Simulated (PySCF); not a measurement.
# singlet [BSiH4]+: levels of theory compared

We compute a comparison of 5 runs (BCCD(T)/STO-6G, CCSDT(Q)/STO-6G, CCSDTQ/STO-6G, NEVPT2(2,2)/STO-6G, QCISD(T)/STO-6G) of singlet [BSiH4]+. The job is set up through a Python script.

Program for the calculation: PySCF 2.14.0.

5 further runs of the same task are left out: 5 set aside as unsound or not needed.

## 1. Starting point

[BSiH4]+ has 6 atoms, charge +1, and is taken as a singlet. As SMILES of the parent species, `[BH][SiH3]`. Geometry: relaxed at GFN2-xTB. That shape belongs to the parent species and isn't relaxed for this state.

Bond lengths: B1–Si2 1.908 Å, B1–H3 1.158 Å, Si2–H4 1.483 Å, Si2–H5 1.476 Å, Si2–H6 1.476 Å. Angles: B1–Si2–H4 119.8°, B1–Si2–H5 111.1°, B1–Si2–H6 111.7°, Si2–B1–H3 148.3°, H4–Si2–H5 103.5°, H4–Si2–H6 103.4°, H5–Si2–H6 106.3°.

## 2. A single-point energy at BCCD(T)/STO-6G (run 1)

Contents of job.py:

```python
from pyscf import gto, cc
from pyscf.cc.bccd import bccd_kernel_

mol = gto.M(
    atom='''
B      0.938510    -0.830080     0.651420
Si    -0.268720     0.378400    -0.198310
H      1.206890    -1.921260     0.929580
H     -1.511470    -0.138420    -0.820190
H      0.392690     1.102720    -1.300860
H     -0.757900     1.408630     0.738360
''',
    charge=1,
    basis='sto-6g',
    spin=0,
    max_memory=1860,
    verbose=4,
)

mf = mol.RHF()
mf.conv_tol = 1e-10
mf.kernel()
if not mf.converged:
    mf = mf.newton().run(mf.mo_coeff, mf.mo_occ)

mycc = cc.CCSD(mf, frozen=6).run()
mycc = bccd_kernel_(mycc, diis=True)
e_t = mycc.ccsd_t()
e_final = mycc.e_tot + e_t
print('E = %.10f Eh' % e_final)
```

Launch:

```
OMP_NUM_THREADS=1 python job.py
```

What it wrote:

```text
PySCF version 2.14.0

[... 58 lines left out ...]
converged SCF energy = -314.513683342925
[... 12 lines left out ...]
Init t2, MP2 energy = -314.584026717201  E_corr(MP2) -0.0703433742761548
[... 15 lines left out ...]
CCSD converged
[... 26 lines left out ...]
CCSD converged
[... 24 lines left out ...]
CCSD converged
[... 21 lines left out ...]
CCSD converged
[... 3 lines left out ...]
******** <class 'pyscf.cc.ccsd.CCSD'> ********
CC2 = 0
CCSD nocc = 5, nmo = 12
frozen orbitals 6
max_cycle = 50
direct = 0
conv_tol = 1e-07
conv_tol_normt = 1e-05
diis_space = 6
diis_start_cycle = 0
diis_start_energy_diff = 1e+09
Init E_corr(CCSD) = -0.1070619572833
cycle = 1  E_corr(CCSD) = -0.107061961502677  dE = -4.21937733e-09  norm(t1,t2) = 9.56493e-06
CCSD converged
E(CCSD) = -314.6183449163055  E_corr = -0.1070619615026771
BCC iter:    3  E:    -314.618344916306  dE:   -2.359e-08  |t1|:    2.708e-06
CCSD(T) correction = -0.00187074088330866
E = -314.6202156572 Eh
```

Wall time 1.4 s (1 thread of Arm Neoverse V1, shared host); peak memory 0.12 GiB.

## 3. A single-point energy at CCSDT(Q)/STO-6G (run 2)

Contents of job.py:

```python
from pyscf import gto, scf, cc

mol = gto.M(
    atom='''
B    0.938510  -0.830080   0.651420
Si  -0.268720   0.378400  -0.198310
H    1.206890  -1.921260   0.929580
H   -1.511470  -0.138420  -0.820190
H    0.392690   1.102720  -1.300860
H   -0.757900   1.408630   0.738360
''',
    max_memory=1860,
    basis='sto-6g',
    charge=1,
    spin=0,
    verbose=3,
)

hf = scf.RHF(mol)
hf.conv_tol = 1e-10
hf.kernel()
if not hf.converged:
    hf = hf.newton().run(hf.mo_coeff, hf.mo_occ)

mycc = cc.CCSDT(hf, frozen=6)
mycc.kernel()
e_bracket, e_q = mycc.ccsdt_q()
e_tot = mycc.e_tot + e_q
print('Final energy', e_tot)
```

Launch:

```
OMP_NUM_THREADS=1 python job.py
```

What it wrote:

```text
converged SCF energy = -314.513683342925
_make_eris_incore_RCCSDT

WARN: A large `blksize` is being used, which may cause large memory consumption
      for storing contraction intermediates. If memory is sufficient, consider using
      `pyscf.cc.rccsdt_highm.RCCSDT` instead.

WARN: A large `blksize_oovv` is being used, which may cause large memory consumption
      for storing contraction intermediates. If memory is sufficient, consider using
      `pyscf.cc.rccsdt_highm.RCCSDT` instead.

WARN: A large `blksize_oooo` is being used, which may cause large memory consumption
      for storing contraction intermediates. If memory is sufficient, consider using
      `pyscf.cc.rccsdt_highm.RCCSDT` instead.

RCCSDT converged
E(RCCSDT) = -314.6208709549533   E_corr = -0.1071876120282769
E_corr(same-spin) = -0.00547825678494053
E_corr(oppo-spin) = -0.101709355243336
_make_eris_incore_RCCSDT
Final energy -314.62092969539077
```

It took 1.6 s on 1 thread of Arm Neoverse V1, shared host; peak memory 0.11 GiB.

## 4. A single-point energy at CCSDTQ/STO-6G (run 3)

Contents of mol.xyz:

```xyz
6
BH4Si
B      0.938510    -0.830080     0.651420
Si    -0.268720     0.378400    -0.198310
H      1.206890    -1.921260     0.929580
H     -1.511470    -0.138420    -0.820190
H      0.392690     1.102720    -1.300860
H     -0.757900     1.408630     0.738360
```

Contents of run.py:

```python
from pyscf import gto, scf, cc

mol = gto.M(
    atom='mol.xyz',
    charge=1,
    max_memory=1860,
    basis='sto-6g',
    verbose=3,
)

hf = scf.RHF(mol)
hf.conv_tol = 1e-10
hf.kernel()
if not hf.converged:
    hf = hf.newton().run(hf.mo_coeff, hf.mo_occ)

mycc = cc.CCSDTQ(hf, frozen=6)
mycc.kernel()
e_tot = mycc.e_tot
print('E(%s) = %.9f' % ('CCSDTQ', e_tot))
```

Launch:

```
OMP_NUM_THREADS=1 python run.py
```

What it wrote:

```text
converged SCF energy = -314.513683342925
_make_eris_incore_RCCSDTQ

WARN: A large `blksize` is being used, which may cause large memory consumption
      for storing contraction intermediates. If memory is sufficient, consider using
      `pyscf.cc.rccsdtq_highm.RCCSDTQ` instead.

RCCSDTQ converged
E(RCCSDTQ) = -314.6209078750658   E_corr = -0.1072245321408591
E_corr(same-spin) = -0.00548268287049774
E_corr(oppo-spin) = -0.101741849270361
E(CCSDTQ) = -314.620907875
```

It took 36 s on 1 thread of Arm Neoverse V1, shared host; peak memory 0.15 GiB.

Run 4 isn't shown in full; the table further down has it.

## 5. A single-point energy at QCISD(T)/STO-6G (run 5)

Contents of calc.py:

```python
from pyscf import gto, scf, cc

molecule = gto.M(
    atom='''
B        0.938510      -0.830080       0.651420
Si      -0.268720       0.378400      -0.198310
H        1.206890      -1.921260       0.929580
H       -1.511470      -0.138420      -0.820190
H        0.392690       1.102720      -1.300860
H       -0.757900       1.408630       0.738360
''',
    max_memory=1860,
    verbose=3,
    spin=0,
    charge=1,
    basis='sto-6g',
)

calc0 = scf.RHF(molecule)
calc0.conv_tol = 1e-10
calc0.kernel()
if not calc0.converged:
    calc0 = calc0.newton().run(calc0.mo_coeff, calc0.mo_occ)

mycc = cc.QCISD(calc0, frozen=6)
mycc.kernel()
e_t = mycc.qcisd_t()
etot = mycc.e_tot + e_t
print('E(%s) = %.9f' % ('QCISD(T)', etot))
```

Launch:

```
OMP_NUM_THREADS=1 python calc.py
```

What it wrote:

```text
converged SCF energy = -314.513683342925
E(QCISD) = -314.6190396797709  E_corr = -0.1053563368459254
QCISD(T) correction = -0.00138654126126876
E(QCISD(T)) = -314.620426221
```

Run time: 0.97 s. Hardware: 1 thread of Arm Neoverse V1, shared host; peak memory 0.1 GiB.

## 6. All runs side by side

```csv
run,level,frozen core orbitals,active selection,energy (Eh),correlation energy (mEh),wall time
1,BCCD(T)/STO-6G,6,–,-314.620216,-106.5,1.4 s
2,CCSDT(Q)/STO-6G,6,–,-314.620930,-107.2,1.6 s
3,CCSDTQ/STO-6G,6,–,-314.620908,-107.2,36 s
4,"NEVPT2(2,2)/STO-6G",–,mp2 natural orbitals,-314.594057,–,1.4 s
5,QCISD(T)/STO-6G,6,–,-314.620426,-106.7,0.97 s
```

## 7. Results

| quantity | value |
| --- | --- |
| run 5: total energy | -314.62043 Eh |
| run 5: HOMO energy (Hartree–Fock orbitals) | -17.32 eV |
| run 5: LUMO energy (Hartree–Fock orbitals) | -4.58 eV |
| run 5: HOMO–LUMO gap (Hartree–Fock orbitals) | 12.74 eV |
| run 5: correlation energy (6 core orbitals frozen) | -106.7 mEh |
| run 5: (T) correction | -1.39 mEh |
| run 5: T1 diagnostic | 0.020 |

In runs 1, 2, 3, 4, 5 the basis is minimal, so the values are rough. All runs together took 41 s, the longest 36 s.
